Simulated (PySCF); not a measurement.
# Vertical excitation energies

Compound: C3H4N2O.
Geometry (PBE0-D3(BJ)/def2-SVP, Å), atoms numbered from 1 in this order:
```
atom  x, y, z in Å
C1    -1.5210   -0.0071    0.8196
C2    -0.1408    0.0002    0.2900
N3     0.9503    0.4173    0.8570
C4     1.8867    0.1512   -0.0998
N5     1.4179   -0.3910   -1.1866
O6     0.0751   -0.4926   -0.9319
H7    -2.2232    0.4018    0.0797
H8    -1.8380   -1.0357    1.0507
H9    -1.5563    0.5905    1.7373
H10    2.9493    0.3656    0.0127
```

Computed, not measured: TDDFT PBE0/def2-SVPD, vertical, gas phase, core orbitals frozen in the response (PySCF 2.14.0, density-fitted response routines).

```tsv
state	E (eV)	ν̃ (cm⁻¹)	f	main configurations (H = HOMO, L = LUMO)
S1	6.12	49370	0.0046	H-1→L (99%)
S2	7.00	56450	0.187	H→L (95%)
S3	7.18	57950	0.0019	H-2→L (95%)
S4	7.65	61680	0.0026	H-3→L (62%), H→L+2 (35%)
S5	7.81	63030	0.0043	H-1→L+2 (92%)
S6	7.88	63580	0.0037	H→L+1 (92%)
S7	8.30	66910	0.020	H-1→L+1 (94%)
S8	8.72	70370	0.0016	H→L+3 (96%)
S9	8.88	71600	0.249	H→L+2 (54%), H-3→L (27%)
S10	9.00	72580	0.0081	H-2→L+2 (90%)
```

Triplets, Tamm–Dancoff:

| state | E (eV) | λ (nm) | main configurations (H = HOMO, L = LUMO) |
| --- | --- | --- | --- |
| T1 | 4.60 | 269.7 | H→L (93%) |
| T2 | 5.56 | 222.8 | H-1→L (88%) |
| T3 | 6.13 | 202.4 | H-3→L (55%), H→L+2 (39%) |
| T4 | 6.29 | 197.1 | H-2→L (63%), H-1→L+2 (28%) |

The lowest singlet lies at 6.12 eV (203 nm, ultraviolet) and is very weak; its leading configuration is HOMO-1→LUMO (99%). The most intense listed level is S9 at 8.88 eV (140 nm, f = 0.249), 2.76 eV above S1. Löwdin shares by element: HOMO nitrogen 50%, carbon 32% or more (atoms not listed hold the other 18%); LUMO carbon 38% or more, nitrogen 21% or more, oxygen 17% (atoms not listed hold the other 24%). The oscillator strengths of these states sum to 0.482; summed over the whole spectrum of an exact calculation they would give the number of electrons, 44 (Thomas–Reiche–Kuhn). Orbital energies (eV): HOMO-3 -9.84, HOMO-2 -9.77, HOMO-1 -8.76, HOMO -8.41, LUMO -0.77, LUMO+1 0.63, LUMO+2 0.94. The listed states span 2.88 eV, and the widest gap between neighbours is 0.88 eV (S1 to S2). The vertical ionisation energy (ΔSCF) is 10.62 eV, 1.62 eV above S10. Singlets were solved by full linear response, triplets in the Tamm–Dancoff approximation.

On an Arm Neoverse V1 with one thread, no GPU, shared host with 64 logical CPUs at a one-minute load of 18, this took 47 s of wall time and 0.67 GiB of memory at its peak.
